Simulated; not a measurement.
System: cubic perovskite KNbO3 (cubic high-temperature phase). Method: RPBE (PAW).

Numerical settings: plane-wave cutoff 520 eV, 8×8×8 k mesh, Fermi–Dirac smearing 0.01 eV, no spin polarisation, scalar-relativistic PAW data made under PBE.

Pressure at four volumes; x = ln(V/13.369 Å³). One pressure is withheld.

```json
[
 {"V (Å³/atom)": "12.567", "x": "-0.0619", "P (GPa)": "11.57"},
 {"V (Å³/atom)": "13.369", "x": "0.0000", "P (GPa)": "0.00"},
 {"V (Å³/atom)": "13.904", "x": "0.0392", "P (GPa)": "-5.83"},
 {"V (Å³/atom)": "14.171", "x": "0.0583", "P (GPa)": "?"}
]
```

**Question.** Pass a parabola P(x) through the three rows shown, estimate the bulk modulus and its pressure derivative near zero pressure, and predict the withheld pressure.

**Answer.** Slopes between the rows: (0.00 − (11.57))/(0.0000 − (-0.0619)) = -186.91 and (-5.83 − (0.00))/(0.0392 − (0.0000)) = -148.72 GPa. Their difference over the span 0.1011 is c = 38.19/0.1011 = 377.7 GPa, so P(x) = 11.57 + (-186.91)(x − (-0.0619)) + 377.7 (x − (-0.0619))(x − (0.0000)). At the middle row B = −dP/dx = −[-186.91 + 377.7 × 0.0619] = 163.5 GPa, and B′ = dB/dP = 2c/B = 4.6. At x = 0.0583 the parabola gives -8.25 GPa; the run gives -8.29 GPa. The Birch–Murnaghan fit to the energies at all volumes has B0 = 162 GPa and B′ = 4.5.

Note: the relaxation could not lower the start's symmetry, so the cell can be a saddle point above a distorted one.
